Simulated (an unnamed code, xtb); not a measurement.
Isomers of C4H4F− in order of energy

13 gas-phase structures of C4H4F−, found in a search over its isomers (lower ones may exist). Each was relaxed with GFN2-xTB:

A. `CC=C=[C-]F`, a singlet
B. `C=C/C=[C-]\F`, a singlet
C. `F[C@@H]1C=C[CH-]1`, a singlet
D. `C=C/C=[C-]/F`, a singlet
E. `C=C=C[CH-]F`, a singlet
F. a singlet given by its coordinates
G. `F/C=C1/[CH-]C1`, a singlet
H. a singlet given by its coordinates
I. `FC1=CC[CH-]1`, a singlet
J. `FC1=C[CH-]C1`, a singlet
K. `F[C-]=C1CC1`, a singlet
L. `F/C=C1\[CH-]C1`, a singlet
M. `[CH-]=C=C(C)F`, a singlet

F (Å):

```yaml
atoms:
  - { symbol: C, position_ang: [-2.6951, -0.4939, 1.5264] }
  - { symbol: C, position_ang: [-1.5235, -0.9084, 1.0953] }
  - { symbol: C, position_ang: [-0.2983, -1.1266, 1.7160] }
  - { symbol: C, position_ang: [0.7573, -0.2933, 1.9000] }
  - { symbol: F, position_ang: [0.0037, -2.4924, 1.9158] }
  - { symbol: H, position_ang: [-3.5349, -0.3570, 0.8407] }
  - { symbol: H, position_ang: [-2.9621, -0.2460, 2.5735] }
  - { symbol: H, position_ang: [0.6373, 0.7688, 1.7686] }
  - { symbol: H, position_ang: [1.7449, -0.6641, 2.1262] }
```

Close contacts (Å): C1–C2 1.32, C2–C3 1.39, C3–C4 1.36, C3–F5 1.41, C1–H6 1.09, C1–H7 1.11, C4–H8 1.08, C4–H9 1.08.

H (Å):

```yaml
atoms:
  - { symbol: C, position_ang: [-2.4447, -0.7523, 1.5092] }
  - { symbol: C, position_ang: [-1.1631, -0.6995, 1.8943] }
  - { symbol: C, position_ang: [-0.1230, -0.7202, 2.8157] }
  - { symbol: C, position_ang: [0.2246, -0.7664, 1.4194] }
  - { symbol: F, position_ang: [0.7241, 0.4407, 0.6500] }
  - { symbol: H, position_ang: [-3.2552, -0.6030, 2.2131] }
  - { symbol: H, position_ang: [-2.7319, -0.9201, 0.4783] }
  - { symbol: H, position_ang: [0.1943, -0.1045, 3.6364] }
  - { symbol: H, position_ang: [0.7325, -1.5795, 0.8975] }
```

Close contacts (Å): C1–C2 1.34, C2–C3 1.39, C2–C4 1.47, C3–C4 1.44, C4–F5 1.52, C1–H6 1.08, C1–H7 1.08, C3–H8 1.07, C4–H9 1.09.

**Question.** Estimate their order in r2SCAN-D4/def2-SVPD energy at these geometries, lowest first.

**Answer.** Calculated order at r2SCAN-D4/def2-SVPD: D (0.0), B (9.5), F (27.3), H (36.3), M (56.8), I (58.9), E (60.4), A (72.4), C (77.5), J (83.5), L (89.7), G (95.2), K (104.0) kJ/mol. Less than 1 kcal/mol parts M and I; I and E, so the order within those pairs means little.

Energies above the lowest of each column, in kJ/mol; the last columns are at PBE0-D3(BJ)/def2-SVPD geometries and were run for some of them only (a dash: not run or not comparable):

| structure | GFN2-xTB | HF/STO-3G | r2SCAN-D4/def2-SVPD | PBE0-D3(BJ)/def2-SVPD | CCSD(T)/def2-SVPD + ΔMP2/def2-TZVPPD |
| --- | --- | --- | --- | --- | --- |
| D | 1.6 | 0.0 | 0.0 | 0.0 | 0.0 |
| B | 8.9 | 5.4 | 9.5 | 10.9 | 9.8 |
| F | 14.2 | 53.7 | 27.3 | 19.5 | 21.9 |
| H | 6.5 | 89.9 | 36.3 | 22.6 | 59.2 |
| M | 30.9 | 59.0 | 56.8 | 44.8 | – |
| I | 0.0 | 41.6 | 58.9 | 45.9 | – |
| E | 30.4 | 95.7 | 60.4 | – | – |
| A | 23.2 | 30.2 | 72.4 | – | – |
| C | 16.7 | 74.9 | 77.5 | – | – |
| J | 2.8 | 65.2 | 83.5 | – | – |
| L | 34.6 | 83.9 | 89.7 | – | – |
| G | 33.7 | 82.7 | 95.2 | – | – |
| K | 33.5 | 50.6 | 104.0 | – | – |

CCSD(T)/def2-SVPD + ΔMP2/def2-TZVPPD puts D lowest of those it was run on; GFN2-xTB picks I. Some further structures that were screened fall inside this span and aren't listed. Flexible structures stand in one conformer each, not always the lowest. Frequencies (PBE0-D3(BJ)/def2-SVPD) were run for B, D, F, H alone. ΔMP2 is the change of the MP2 energy from the smaller to the larger basis.

Over these structures GFN2-xTB departs from r2SCAN-D4/def2-SVPD by 22.9 kJ/mol on average once a common shift is removed. The r2SCAN-D4/def2-SVPD energy: about 3.3 s on a shared host (unnamed code).

Hardware for the timed runs behind this: 2 threads of Intel Xeon at 2.5 GHz (Skylake/Cascade Lake). The machines were shared, and the unnamed code was a development build.
